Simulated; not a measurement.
**C5H9O (charge +1): ranking of conformers, by script**

The task is a ranking of conformers, for C5H9O (charge +1).

Computed with an electronic-structure code, driven from Python. Level of theory: PBE/6-31G*.

**1. The structure**

The script builds its own geometries from the SMILES C=C[C+](C)OC.

The script holds or builds the structure itself.

**2. The script**

The input, run_conformers.py:

```python
'''Rank force-field conformers of C5H9O(+) by single points.'''

from dataclasses import dataclass

import dft as az
from rdkit import Chem
from rdkit.Chem import AllChem


@dataclass(frozen=True)
class RunConfig:
    basis: str = '6-31G*'
    xc: str = 'pbe'
    charge: int = 1


cfg = RunConfig()

rd = Chem.AddHs(Chem.MolFromSmiles('C=C[C+](C)OC'))
ids = list(AllChem.EmbedMultipleConfs(rd, numConfs=20, randomSeed=625, pruneRmsThresh=0.4))
field = [energy for _, energy in AllChem.MMFFOptimizeMoleculeConfs(rd)]
distinct = {round(e, 2): i for i, e in zip(ids, field)}
chosen = sorted(distinct.items())[:4]
found = []
for force_field, index in chosen:
    mol = az.Crystal.molecule()
    for atom, xyz in zip(rd.GetAtoms(), rd.GetConformer(index).GetPositions()):
        mol = mol.atom(atom.GetSymbol(), xyz.round(5).tolist())
    calculation = (
        mol.calculation()
        .basis(gaussian=cfg.basis)
        .functional(cfg.xc)
        .charge(cfg.charge)
    )
    found.append(calculation.run(threads=1, pin='off').report['free_energy_ev'])
print('conformer   MMFF (kcal/mol)   this level (kcal/mol)')
for (force_field, index), e in zip(chosen, found):
    print(f'{index:9d} {force_field - chosen[0][0]:17.2f} {23.060548 * (e - min(found)):17.3f}')
```

**3. The run**

Run with:

```sh
python run_conformers.py
```

What it wrote:

```text
conformer   MMFF (kcal/mol)   this level (kcal/mol)
        6              0.00             1.082
        5              0.56             0.000
```

It took 7.7 s on 1 thread of Arm Neoverse V1, shared host; peak memory 0.27 GiB.

**4. Run by run**

The 2 runs, in the order started:

```csv
run,energy from run 2 (eV),SCF cycles,CPU time (s)
1,0.0469,20,3.5
2,0.0000,19,3.5
```

**5. Results**

| quantity | value |
| --- | --- |
| runs compared | 2 |
| lowest | run 2 |
| next above it by | 0.047 eV |

What this shows: The structures are force-field minima, not relaxed at this level. Of those tried, run 2 is lowest; run 1 lies 0.047 eV above it. The conformers keep their force-field geometries.
